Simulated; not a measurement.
**How far each method lies from RCCSDT(Q) for HGeAs, singlet**

Geometry: displaced at random from a stationary point.

| atom | x (Å) | y (Å) | z (Å) |
| --- | --- | --- | --- |
| Ge | 0.0844 | 0.0052 | 0.1834 |
| As | -0.0805 | 0.0136 | -1.8960 |
| H | -0.0039 | -0.0188 | 1.7126 |

Basis cc-pVDZ. Only valence electrons are correlated (noble-gas cores and the filled d shells of p-block atoms frozen), which leaves 10 electrons in 31 orbitals. R marks a restricted (for open shells ROHF) determinant, U an unrestricted one. Active spaces: valence = (10e, 9o) chosen from the atoms' valence shells. No spin–orbit coupling is included, and no scalar relativity.

Full CI isn't at hand for all of this; RCCSDT(Q) serves as the reference, and is uncertain by about the last step of the cluster series. The frozen core follows each run's orbitals, which can shift R against U totals by a few meV for light atoms and by up to 0.1 eV past Ca.

The UHF ⟨S²⟩ is 0.818 and the T1 diagnostic (RCCSD) is 0.0218. The largest doubles amplitude (RCCSD) is 0.133.

| level | E − E(RCCSDT(Q)) (kJ/mol) | share of correlation (%) | wall time |
| --- | --- | --- | --- |
| RHF | 603.9 | 0.00 | – |
| RMP2 | 89.4 | 85.20 | – |
| CISD | 91.9 | 84.79 | 3.9 s |
| RCCSD | 38.9 | 93.56 | – |
| RCCSD(T) | 6.0 | 99.00 | 10 s |
| BCCD(T) | 6.1 | 98.99 | 9.6 s |
| RCCSDT | 3.8 | 99.37 | – |
| CASSCF (valence space) | 335.7 | 44.40 | – |
| NEVPT2 (valence space) | 73.7 | 87.79 | 15 s |
| MRCISD (valence space) | 22.2 | 96.33 | – |
| MRCISD+Q (valence space) | -0.5 | 100.08 | 23 s |

The correlation energy at RCCSDT(Q), counted from RHF, is -6.259 eV. That run took 15 s on 1 thread of AMD EPYC, shared host.

Run but not shown, since their state or frozen core can't be matched to the reference's or they repeat it: UHF, UMP2, UCCSD, UCCSD(T), UCCSDT, UCCSDT(Q).

Times hold each run's SCF and search for its determinant on a shared host, so for small cases they say little of a method's own cost; they ran on 1 thread of AMD EPYC.

Natural occupations of CASSCF (valence space) about the gap: 1.993 1.973 1.950 1.906 1.905 0.101 0.099 0.059 0.015; effectively unpaired electrons, Σ n²(2−n)², 0.16.
